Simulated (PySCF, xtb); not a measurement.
C2H4O2, SMILES C(=O)(C)O. The values are those of a single conformer.

Harmonic wavenumbers (cm⁻¹) from GFN2-xTB (xtb) at its own minimum, in rising order: 24, 400, 528, 565, 657, 898, 984, 1009, 1159, 1245, 1368, 1440, 1441, 1803, 3037, 3043, 3075, 3454.

Question: What does PBE-D3(BJ)/def2-SVP (PySCF) give at its own minimum? (An estimate is asked for; the answer gives what the named calculation found.)

Answer: 66, 412, 529, 574, 676, 856, 951, 1011, 1171, 1287, 1360, 1390, 1397, 1815, 2994, 3077, 3130, 3624. Paired by order, the mean absolute difference is 35 cm⁻¹ and the zero-point energies are 37.4 and 37.6 kcal/mol.
